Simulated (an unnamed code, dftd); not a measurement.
Reaction: C4H6 (but-1-yne, SMILES C#CCC) → C3H3 (SMILES C#C[CH2], doublet) + CH3 (SMILES [CH3], doublet) (the C-C bond breaks)
Each species at its own B3LYP-D3(BJ)/def2-TZVP minimum (unnamed code).

Quantity: bond dissociation energy (enthalpy at 298 K, B3LYP-D3(BJ) rigid-rotor harmonic-oscillator terms), in kJ/mol. UHF or UKS for unpaired electrons; spin-orbit terms are left out. Cores are frozen in correlated methods. Rows without X2C or -DK are non-relativistic. CBS(X,Y): correlation extrapolated as X^-3, Hartree-Fock from the larger set. A bracket is a step between two methods taken in the basis named. Functionals run without relativity, which enters their misses. Double hybrids freeze cores in their MP2 part. '+ core + X2C': CCSD(T) terms for core correlation (cc-pwCVTZ) and scalar relativity (cc-pVTZ-DK). The UHF reference of C3H3 (C#C[CH2], doublet) is spin-contaminated (<S^2> up to 0.21 over the pure value in the sets run).

```json
[
 {"level": "r2SCAN-D3(BJ)/def2-TZVPD", "program": "unnamed code + dftd3", "bond dissociation energy (kJ/mol)": "283.9", "difference against the last row": "-47.5"},
 {"level": "r2SCAN/def2-TZVPD", "program": "unnamed code", "bond dissociation energy (kJ/mol)": "282.1", "difference against the last row": "-49.3"},
 {"level": "B3LYP-D4/def2-TZVPD", "program": "unnamed code + dftd4", "bond dissociation energy (kJ/mol)": "300.9", "difference against the last row": "-30.5"},
 {"level": "CAM-B3LYP-D3(BJ)/def2-TZVPD", "program": "unnamed code + dftd3", "bond dissociation energy (kJ/mol)": "311.2", "difference against the last row": "-20.2"},
 {"level": "B2GP-PLYP/def2-TZVPD", "program": "unnamed code", "bond dissociation energy (kJ/mol)": "321.4", "difference against the last row": "-10.0"},
 {"level": "CCSD/cc-pVQZ", "program": "unnamed code", "bond dissociation energy (kJ/mol)": "319.4", "difference against the last row": "-12.0"},
 {"level": "CCSD(T)/cc-pVQZ", "program": "unnamed code", "bond dissociation energy (kJ/mol)": "330.1", "difference against the last row": "-1.3"},
 {"level": "CCSDT(Q)/cc-pVDZ", "program": "unnamed code", "bond dissociation energy (kJ/mol)": "319.9", "difference against the last row": "-11.5"},
 {"level": "CCSD(T)/CBS(cc-pVTZ,cc-pVQZ) + [CCSDT(Q) - CCSD(T)]/cc-pVDZ + core + X2C", "program": "unnamed code", "bond dissociation energy (kJ/mol)": "331.4", "difference against the last row": "0.0"}
]
```
